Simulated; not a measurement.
Reaction: C2H4N (SMILES C1[N]C1, doublet) → C2H4N (SMILES [CH]1CN1, doublet)
Each species at its own B3LYP-D3(BJ)/def2-TZVP minimum.

Property: isomerisation energy (enthalpy at 298 K, B3LYP-D3(BJ) rigid-rotor harmonic-oscillator terms), in kcal/mol. Open shells are spin-unrestricted; no spin-orbit coupling. CBS(X,Y): correlation extrapolated as X^-3, Hartree-Fock from the larger set. A bracket is a step between two methods taken in the basis named. Functionals run without relativity, which enters their misses. '+ core + X2C': CCSD(T) terms for core correlation (cc-pwCVTZ) and scalar relativity (cc-pVTZ-DK).

CCSD(T)/CBS(cc-pVTZ,cc-pVQZ) + [CCSDT(Q) - CCSD(T)]/cc-pVDZ + core + X2C gives 11.1 kcal/mol.

### Question
How far off this value is PBE/def2-TZVPD, in which direction, and which of these levels come nearer: B3LYP/def2-TZVPD, PBE0/def2-TZVPD, wB97M-V/def2-TZVPD, CCSD(T)/CBS(cc-pVTZ,cc-pVQZ) + core + X2C?

### Answer
PBE gives 10.3 kcal/mol, 0.8 kcal/mol below it. Differences of the others: B3LYP/def2-TZVPD 0.8; PBE0/def2-TZVPD 0.4; wB97M-V/def2-TZVPD 0.4; CCSD(T)/CBS(cc-pVTZ,cc-pVQZ) + core + X2C 0.0 kcal/mol. Nearer than PBE: PBE0/def2-TZVPD, wB97M-V/def2-TZVPD, CCSD(T)/CBS(cc-pVTZ,cc-pVQZ) + core + X2C.
